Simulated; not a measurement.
Basis-set extrapolation for `C#CSCN` (PBE0-D4/def2-TZVP geometry, frozen core). Multiplicity 1, RHF reference.

```json
{"": "HF", "def2-TZVPP": "-568.494431", "def2-QZVPP": "-568.513259"}
{"": "MP2 correlation", "def2-TZVPP": "-0.864353", "def2-QZVPP": "-0.925783"}
{"": "CCSD(T) correlation", "def2-TZVPP": "-0.941888", "def2-QZVPP": "not run"}
```

Energies in hartree. Use E(X) = E(∞) + A·exp(−7.88·√X) for Hartree–Fock and E(X) = E(∞) + B·X^(−2.97) for correlation, with X = 3 and 4, and add CCSD(T) minus MP2 of the smaller set to the MP2 limit.

Question: What is the CCSD(T) energy at the basis-set limit?

Answer: HF limit: -568.513259 + (-0.018828) × 0.13774 = -568.51585. MP2 limit: -0.925783 + (-0.061430) × 0.74074 = -0.97129. Higher-order term: -0.941888 − (-0.864353) = -0.07753. Total: -569.56467 hartree, 337.0 kJ/mol below CCSD(T)/def2-TZVPP.

Wall-clock times of runs on this molecule (10 atoms): PBE0-D4/def2-TZVPP single point, 3 s; PBE0-D4/def2-TZVP vibrational analysis, 2.4 min. They ran on 4 threads (processor not recorded). The program was a development build.
